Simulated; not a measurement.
Program: an electronic-structure code.

Input file:

```yaml
crystal:
  periodic: [false, false, false]
  atoms:
    - { symbol: B, position_ang: [-0.094063, -0.061554, 0.308312] }
    - { symbol: H, position_ang: [0.561042, 0.731276, 0.913002] }
    - { symbol: H, position_ang: [0.588472, -0.697975, -0.469968] }
    - { symbol: H, position_ang: [-1.139667, 0.24694, -0.176222] }
    - { symbol: Si, position_ang: [0.189971, -2.199918, 0.827722] }
    - { symbol: H, position_ang: [-0.381009, -2.875094, -0.348921] }
    - { symbol: H, position_ang: [1.654003, -2.286654, 0.950291] }
    - { symbol: H, position_ang: [-0.398139, -2.833855, 2.036865] }
    - { symbol: H, position_ang: [0.055937, 0.038446, 0.308312] }
basis:
  gaussian: { orbitals: def2-TZVP }
hamiltonian:
  xc: b3lyp
  dispersion: d4
neb:
  order_check: false
  images: 7
  f_tol: 0.05
  max_iterations: 8
  spring: 0.1
  final_atoms:
    - { symbol: B, position_ang: [-0.11238066, -0.37038341, 0.18135007] }
    - { symbol: H, position_ang: [0.14718792, 0.65102431, 0.9990086] }
    - { symbol: H, position_ang: [0.69144551, -0.0704409, -0.6464178] }
    - { symbol: H, position_ang: [-1.2694236, -0.12147949, 0.0363465] }
    - { symbol: Si, position_ang: [0.13929058, -2.3040437, 0.75715407] }
    - { symbol: H, position_ang: [-0.29731356, -3.12915657, -0.3944264] }
    - { symbol: H, position_ang: [1.55054667, -2.64793628, 1.0647507] }
    - { symbol: H, position_ang: [-0.67931328, -2.68319635, 1.93661576] }
    - { symbol: H, position_ang: [0.30566241, -0.11418661, 1.39541748] }
  initial_path: idpp
```

Launched with:

```bash
$ dft run input.yaml --threads 4 --pin off --max-ram 5120MiB --backend cpu --events-out ev --progress --plain --runs-dir out
```

Problem. What happens when this is run, and what is wrong with the input?

Solution. The last atom was typed 0.18 Å from the first. The program accepted the input, but its numbers aren't properties of this system. It did not converge within its limit.

```
WARN: NEB end point (image 0): max|allowed force component| = 1.376e3 eV/Å (the criterion of neb.relax_end_points is 1.000e-2). That is over neb.f_tol: it is no minimum, so the barrier can be far off. Relax it first
NEB end point (image 8): max|allowed force component| = 2.714e-2 eV/Å (the criterion of neb.relax_end_points is 1.000e-2)
NEB iter   1: max|band force component| = 2.924e2 eV/Å  barrier→ = 0.0000 eV  barrier← = 195.0101 eV  Δτ_max = 0.2000 Å  (225 SCF iters)
NEB iter   2: max|band force component| = 8.691e1 eV/Å  barrier→ = 0.0000 eV  barrier← = 195.0101 eV  Δτ_max = 0.1883 Å  (206 SCF iters)
NEB iter   3: max|band force component| = 3.713e1 eV/Å  barrier→ = 0.0000 eV  barrier← = 195.0101 eV  Δτ_max = 0.1945 Å  (198 SCF iters)
NEB iter   4: max|band force component| = 1.922e1 eV/Å  barrier→ = 0.0000 eV  barrier← = 195.0101 eV  Δτ_max = 0.2000 Å  (203 SCF iters)
NEB iter   5: max|band force component| = 8.206e1 eV/Å  barrier→ = 0.0000 eV  barrier← = 195.0101 eV  Δτ_max = 0.0996 Å  (197 SCF iters)
NEB iter   6: max|band force component| = 4.246e1 eV/Å  barrier→ = 0.0000 eV  barrier← = 195.0101 eV  Δτ_max = 0.1922 Å  (196 SCF iters)
NEB iter   7: max|band force component| = 1.092e1 eV/Å  barrier→ = 0.0000 eV  barrier← = 195.0101 eV  Δτ_max = 0.2000 Å  (201 SCF iters)
NEB iter   8: max|band force component| = 1.490e1 eV/Å  barrier→ = 0.0000 eV  barrier← = 195.0101 eV  Δτ_max = 0.1017 Å  (191 SCF iters)
Error: NEB band did not converge after 8 iterations: max|band force component| = 1.49e1 eV/Å (threshold 5.0e-2); raise `neb.max_iterations` in a new run, which can start from the last band evaluated (`neb.initial_path`, with `crystal.atoms` and `neb.final_atoms` set to its first and last images), …
```

Timing: the B3LYP-D4/def2-TZVP path search behind this (9 atoms in its input) lasted 36 s of wall time on 4 threads of Intel Xeon Platinum 8488C (Sapphire Rapids), with a peak memory of 0.2 GiB. The host was shared, and the program was a development build.
